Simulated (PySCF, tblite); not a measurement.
# C5H9P: geometry, infrared bands and NMR shifts

What infrared bands and NMR shifts should C5H9P (`C=CP1C[C@@H]1C`) show?

Programs: tblite 0.8.0 and PySCF 2.14.0, with density-fitted response routines of our own. Each step states its level of theory. These are calculated values for one molecule in the gas phase, unless marked as measured. Atoms are numbered from 0 throughout.

**1. The starting structure**

15 atoms, charge 0, multiplicity 1; geometry from: force field or distance geometry start.

Bonds of the start (Å): C0–C1 1.34, C1–P2 1.83, P2–C3 1.83, C3–C4 1.49, C4–C5 1.50, C4–P2 1.84, C0–H6 1.09, C0–H7 1.09, C1–H8 1.10, C3–H9 1.09, C3–H10 1.08, C4–H11 1.08, C5–H12 1.10, C5–H13 1.09, C5–H14 1.09.

**2. Optimising the geometry with GFN2-xTB**

What the job is given:

```
{"job": {"kind": "relax", "xc": "GFN2-xTB", "basis": "xTB"}, "charge": 0, "multiplicity": 1}
C      2.840600     1.078400     0.365900
C      1.739500     0.327700     0.534600
P      0.449500     0.295300    -0.764900
C     -0.313200    -1.332600    -0.414100
C     -1.002000    -0.191200     0.260300
C     -2.366000     0.218700    -0.202600
H      2.982700     1.690100    -0.525600
H      3.616500     1.116500     1.127000
H      1.657100    -0.264200     1.457100
H      0.263000    -2.024000     0.208200
H     -0.795200    -1.818700    -1.254400
H     -0.901300    -0.075300     1.326900
H     -2.556200     1.267500     0.069700
H     -2.497700     0.103400    -1.283100
H     -3.121700    -0.383500     0.303400
```

On the command line:

```sh
> OMP_NUM_THREADS=1 python probes_run.py task.json out
```

One launch serves the whole session: the jobs run in the order shown.

Output:

```text
step      E/eV     max force
  0    -482.76932    0.958
  1    -482.80174    0.636
  2    -482.81326    0.292
  3    -482.81891    0.203
  4    -482.82376    0.185
  5    -482.82778    0.218
  6    -482.83110    0.174
  7    -482.83269    0.086
  8    -482.83350    0.058
  9    -482.83421    0.061
 10    -482.83502    0.071
 11    -482.83577    0.074
 12    -482.83637    0.064
 13    -482.83691    0.072
 14    -482.83754    0.104
 15    -482.83820    0.095
 16    -482.83866    0.052
 17    -482.83893    0.055
 18    -482.83918    0.055
 19    -482.83949    0.069
 20    -482.83981    0.062
 21    -482.84004    0.030
 22    -482.84018    0.027
 23    -482.84031    0.039
 24    -482.84048    0.053
 25    -482.84065    0.047
 26    -482.84080    0.029
 27    -482.84090    0.032
 28    -482.84101    0.029
 29    -482.84111    0.029
 30    -482.84120    0.018
 31    -482.84126    0.020
 32    -482.84133    0.020
 33    -482.84139    0.028
 34    -482.84144    0.028
 35    -482.84148    0.016
 36    -482.84150    0.010
 37    -482.84151    0.010
 38    -482.84152    0.008
```

Relaxation path: (not every step is listed)

```csv
step,energy from step 0 (eV),largest force (eV/Å)
0,0.0000,0.9580
1,-0.0324,0.6357
2,-0.0439,0.2923
3,-0.0496,0.2033
4,-0.0544,0.1855
5,-0.0585,0.2176
6,-0.0618,0.1740
7,-0.0634,0.0855
8,-0.0642,0.0582
10,-0.0657,0.0706
12,-0.0670,0.0638
14,-0.0682,0.1042
16,-0.0693,0.0522
18,-0.0699,0.0549
20,-0.0705,0.0616
22,-0.0709,0.0271
24,-0.0712,0.0535
26,-0.0715,0.0289
28,-0.0717,0.0294
30,-0.0719,0.0182
32,-0.0720,0.0197
33,-0.0721,0.0284
34,-0.0721,0.0277
35,-0.0722,0.0158
36,-0.0722,0.0100
37,-0.0722,0.0102
38,-0.0722,0.0075
```

Close pairs (by a distance rule), those that changed most:

```csv
bond,before (Å),after (Å),change (Å)
P2–C3,1.832,1.853,+0.022
P2–C4,1.842,1.863,+0.021
C0–C1,1.343,1.324,-0.019
C1–H8,1.099,1.085,-0.014
C0–H6,1.090,1.078,-0.013
C3–H9,1.094,1.082,-0.012
C5–H12,1.100,1.088,-0.012
C1–P2,1.831,1.820,-0.012
```

The final coordinates are the input of the step that follows.

**3. Harmonic vibrations with GFN2-xTB**

What the job is given:

```
{"job": {"kind": "ir", "xc": "GFN2-xTB", "basis": "xTB"}, "charge": 0, "multiplicity": 1}
C      2.834373     1.074872     0.381164
C      1.739755     0.336243     0.481108
P      0.465825     0.304535    -0.817811
C     -0.301725    -1.326870    -0.388952
C     -0.982079    -0.158510     0.259944
C     -2.370612     0.217152    -0.190705
H      3.019694     1.692537    -0.482215
H      3.586977     1.092958     1.153537
H      1.568743    -0.283239     1.355337
H      0.267322    -2.009354     0.228958
H     -0.836560    -1.817206    -1.191976
H     -0.826376    -0.043889     1.329001
H     -2.601398     1.244678     0.084171
H     -2.460929     0.120526    -1.270727
H     -3.107423    -0.436443     0.277461
```

Output:

```text
mode    cm-1     km/mol
  1      57.6      0.16
  2     161.7      0.46
  3     190.2      0.08
  4     197.7      0.07
  5     276.1      0.21
  6     345.5      0.57
  7     401.0      0.20
  8     540.3      2.22
  9     653.5      3.90
 10     677.3      5.96
 11     701.9      6.95
 12     826.5     10.36
 13     880.0      5.04
 14     890.2     11.12
 15     950.6      9.91
 16     973.8      1.26
 17     990.6     12.63
 18     998.2     21.20
 19    1013.5      2.65
 20    1073.5     28.16
 21    1152.6      1.76
 22    1174.5     10.25
 23    1242.5     14.43
 24    1320.1      4.91
 25    1396.9      0.66
 26    1409.8      2.13
 27    1418.1      1.53
 28    1488.6      2.19
 29    1493.5      2.90
 30    1651.8      4.10
 31    2993.2     44.89
 32    2996.0      3.23
 33    3000.6     27.79
 34    3024.8     30.67
 35    3030.8     15.67
 36    3042.7      9.38
 37    3060.6     21.15
 38    3084.8     24.34
 39    3112.7     34.05
```

The strongest bands and the atoms that carry them (share of the mass-weighted mode):

```csv
cm⁻¹,km/mol,atoms
998,21.2,"H8 45 %, H6 42 %"
1074,28.2,"H14 30 %, C4 19 %, H12 18 %, C5 16 %"
2993,44.9,H14 80 %
3001,27.8,"H8 64 %, H11 26 %"
3025,30.7,H12 82 %
3061,21.1,"H10 73 %, H9 16 %"
3085,24.3,"H7 73 %, H6 22 %"
3113,34.0,"H6 71 %, H7 20 %"
```

**4. NMR shieldings: PBE0/pcSseg-1**

Settings changed since step 3:

```diff
@@ -1,2 +1,2 @@
-{"job": {"kind": "ir", "xc": "GFN2-xTB", "basis": "xTB"}, "charge": 0, "multiplicity": 1}
+{"job": {"kind": "nmr", "xc": "PBE0", "basis": "pcSseg-1"}, "charge": 0, "multiplicity": 1}
 C      2.834373     1.074872     0.381164
```

With the program's defaults for keys left out, this is: GIAO PBE0/pcSseg-1 NMR shielding, non-relativistic, gas phase.

Output:

```text
coarse grid: 12640 points
cycle   1  E = -536.7655964021  dE =  6.456e-01  |g| = 3.808e-01  |ddm| = 3.519e+00
cycle   2  E = -536.7590494796  dE =  6.547e-03  |g| = 4.171e-01  |ddm| = 6.842e-01
cycle   3  E = -536.8041028940  dE = -4.505e-02  |g| = 6.080e-02  |ddm| = 4.254e-01
cycle   4  E = -536.8049690243  dE = -8.661e-04  |g| = 2.849e-02  |ddm| = 1.224e-01
cycle   5  E = -536.8051859995  dE = -2.170e-04  |g| = 5.333e-03  |ddm| = 3.182e-02
cycle   6  E = -536.8051935691  dE = -7.570e-06  |g| = 2.227e-03  |ddm| = 9.918e-03
final grid: 116320 points
cycle   7  E = -536.8433572169  dE = -3.118e-05  |g| = 9.597e-03  |ddm| = 3.242e-02
cycle   8  E = -536.8433391132  dE =  1.810e-05  |g| = 1.264e-02  |ddm| = 2.077e-02
cycle   9  E = -536.8433808333  dE = -4.172e-05  |g| = 1.538e-03  |ddm| = 1.356e-02
cycle  10  E = -536.8433814815  dE = -6.483e-07  |g| = 1.900e-04  |ddm| = 1.803e-03
cycle  11  E = -536.8433814900  dE = -8.497e-09  |g| = 7.443e-05  |ddm| = 3.766e-04
cycle  12  E = -536.8433814915  dE = -1.441e-09  |g| = 2.589e-05  |ddm| = 1.406e-04
cycle  13  E = -536.8433814916  dE = -1.387e-10  |g| = 9.870e-06  |ddm| = 2.714e-05
converged SCF energy = -536.8433814916

GIAO shielding tensors (ppm)
atom      isotropic    diamagn.    paramagn.     s11        s22        s33       span
  0 C       51.940     252.412    -200.472    -76.034     69.535    162.319    238.353
  1 C       31.091     263.323    -232.232    -82.322     41.401    134.194    216.517
  2 P      557.663     967.552    -409.889    311.677    411.442    949.872    638.195
  3 C      166.170     256.687     -90.517    141.888    159.625    196.997     55.108
  4 C      163.584     256.624     -93.041    125.139    165.924    199.687     74.548
  5 C      166.134     244.023     -77.889    153.736    156.476    188.191     34.455
  6 H       25.519      30.965      -5.446     21.026     24.955     30.576      9.550
  7 H       25.754      28.733      -2.978     21.769     24.785     30.709      8.940
  8 H       26.275      34.021      -7.746     21.637     24.384     32.806     11.169
  9 H       30.612      32.662      -2.050     25.139     26.994     39.703     14.564
 10 H       31.013      32.262      -1.250     25.835     27.165     40.037     14.202
 11 H       30.474      34.129      -3.655     23.687     29.141     38.594     14.907
 12 H       29.838      28.759       1.079     24.789     27.389     37.336     12.546
 13 H       31.468      29.553       1.915     26.580     29.498     38.326     11.746
 14 H       30.006      27.962       2.045     24.717     27.348     37.954     13.237
```

It took 23 s on 1 thread of Intel Xeon Platinum 8259CL at 2.50GHz, shared host; peak memory 0.72 GiB.

The references, computed at this level on geometries of the same kind, shield at (ppm): 1H TMS 31.72, 13C TMS 186.9, 31P H3PO4 318.4. Their shielding less the atom's gives the shift. The references are single molecules in the gas phase, so shifts against H2O, NH3, PH3, H3PO4 or CFCl3 are not on the usual liquid scales and can be off by tens of ppm. Atoms listed in one row are averaged.

```csv
atoms,environment,σ (ppm),δ (ppm),δ scaled to CDCl3
C1,alkene CH,31.1,155.8,150.2
C0,terminal =CH2 carbon,51.9,135.0,129.8
C4,three-membered-ring carbon,163.6,23.3,20.9
C5,methyl carbon,166.1,20.8,18.4
C3,three-membered-ring carbon,166.2,20.8,18.3
H6,hydrogen on a terminal =CH2 carbon,25.52,6.20,5.95
H7,hydrogen on a terminal =CH2 carbon,25.75,5.96,5.73
H8,hydrogen on an alkene CH,26.28,5.44,5.24
"H12, H13, H14",hydrogen on a methyl carbon,30.44,1.28,1.31
H11,hydrogen on a three-membered-ring carbon,30.47,1.24,1.28
H9,hydrogen on a three-membered-ring carbon,30.61,1.11,1.15
H10,hydrogen on a three-membered-ring carbon,31.01,0.70,0.77
P2,"phosphorus bonded to 3 C, in a 3-membered ring",557.7,-239.3,–
```

The scaled column applies a straight-line fit of computed shieldings to shifts measured in CDCl3 (root-mean-square error 0.16 ppm for H, 1.9 ppm for C).

Charges from the same density, by scheme (e):

```csv
atoms,Mulliken,IAO,Hirshfeld,ESP fit
C0,-0.13,-0.30,-0.10,-0.51
C1,-0.45,-0.33,-0.10,0.10
P2,0.40,0.40,0.11,-0.16
C3,-0.33,-0.43,-0.12,-0.31
C4,-0.48,-0.25,-0.06,0.13
C5,-0.17,-0.41,-0.12,-0.58
```

Mayer bond orders: C0–C1 1.97, C1–P2 0.94, P2–C3 0.91, C3–C4 0.93, C4–C5 1.04, C4–P2 0.89.

Ring of atoms P2, C3, C4: NICS(0) -38.5, NICS(1) -9.2, NICS(1)zz -23.7 ppm (means of both faces).

In rings of three or four atoms NICS is ruled by the nearby σ bonds, so it says little on aromaticity.

**5. Results**

| quantity | value |
| --- | --- |
| strongest single infrared mode (GFN2-xTB) | 2993 cm⁻¹, 45 km/mol |
| zero-point energy (GFN2-xTB) | 77.0 kcal/mol |
| 13C shifts against TMS (PBE0/pcSseg-1) | 155.8, 135.0, 23.3, 20.8, 20.8 ppm |
| 1H shifts against TMS (PBE0/pcSseg-1, means over atoms taken as alike) | 6.20, 5.96, 5.44, 1.28, 1.24, 1.11, 0.70 ppm |
| 31P shifts against H3PO4 (PBE0/pcSseg-1) | -239.3 ppm |

**Reading.** The optimisation took 38 steps and gained 0.072 eV; among the close pairs (by a distance rule), P2–C3 changed most, from 1.832 to 1.853 Å. All 39 modes are real, so the xTB geometry is a minimum. GFN2-xTB is a fitted tight-binding method: band positions and strengths are rough. Its intensities can rank the bands wrongly. C1 (alkene CH) lies farthest downfield among carbon, at 155.8 ppm; as expected for a trigonal carbon in a double bond. At PBE0/pcSseg-1: The widest tensor belongs to P2: span 638 ppm, with a paramagnetic part of -410 ppm.
